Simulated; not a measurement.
# Isomers

Structures of C2H3OS (charge -1), closed shell, relaxed at PBE0-D4/def2-TZVPD (vibrations not checked; lower isomers may exist, and structures with a doubtful reference or unclear bonds are left out). Program: an electronic-structure code. Basis: def2-TZVPPD. Cores are frozen in the correlated methods. B3LYP uses VWN-RPA correlation.

Problem. Rank them by CCSD(T) energy, lowest first, and give each one's height above the lowest. Links in brackets join atoms within 1.22 times the sum of their covalent radii (1.1 for two metals). (Judge from chemistry; the value comes from the calculation.)
A.
C₂H₃OS ([S][CH]1[CH2][O]1), total charge -1
```
7
angstrom
C -0.1155 1.1911 -0.2957
C 0.2041 -0.1665 0.1551
S -0.9817 -1.3857 0.5653
O 0.4127 1.0146 1.0044
H 0.5334 1.7226 -0.9997
H -1.1693 1.4663 -0.3378
H 1.1727 -0.5392 -0.1859
```
B.
C₂H₃OS ([CH3][C][O][S]), total charge -1
```
7
angstrom
C 0.1751 0.6442 0.0142
C 0.0964 -0.8682 0.1206
O 1.1662 -1.2577 0.6877
S 1.5058 -2.9537 1.0190
H 1.0954 1.0861 0.4270
H -0.7012 1.0666 0.5200
H 0.0717 0.9165 -1.0428
```
C.
C₂H₃OS ([OH][CH][CH][S]), total charge -1
```
7
angstrom
O -0.9898 1.1369 0.2069
C 0.2574 0.5856 0.2861
C 0.4963 -0.6636 -0.1398
S -0.7691 -1.6550 -0.8183
H -1.5085 0.3998 -0.1987
H 1.0037 1.2458 0.7153
H 1.5100 -1.0496 -0.0516
```
D.
C₂H₃OS ([CH2][CH][S][O]), total charge -1
```
7
angstrom
C 0.5969 0.2311 0.5612
C 0.1979 -0.6331 -0.3990
S -0.2804 -2.2627 -0.2317
O -0.2011 -2.6711 1.2480
H 0.8766 1.2503 0.3162
H 0.6415 -0.0895 1.5958
H 0.1483 -0.3234 -1.4451
```

Solution. By the calculation: C (0.000 eV), A (1.027 eV), D (1.097 eV), B (2.786 eV). Heights count from the lowest.

Problem. Do PBE-D4, r2SCAN-D4, PBE0-D4, B3LYP-D4, wB97M-V, HF, MP2 give the same order? (Judge from chemistry; the calculation decides.)

Solution. Computed: Lowest first: PBE-D4 C < D < A < B; r2SCAN-D4 C < D < A < B; B3LYP-D4 C < D < A < B. The others agree with CCSD(T).

No T1 diagnostic of these runs exceeds 0.022. The restricted Hartree–Fock reference is unstable towards an unrestricted one at one or more of these structures.

For scale, one of the runs: CCSD(T)/def2-TZVPPD, 216 basis functions, launched by `dft run in.yaml --threads 2 --pin off --events-out ev --progress --plain --max-ram 4352MiB`. Time: 120 s of wall clock on 2 CPU threads of an Arm Neoverse V2; the host was shared. Peak host memory: 3.2 GiB.
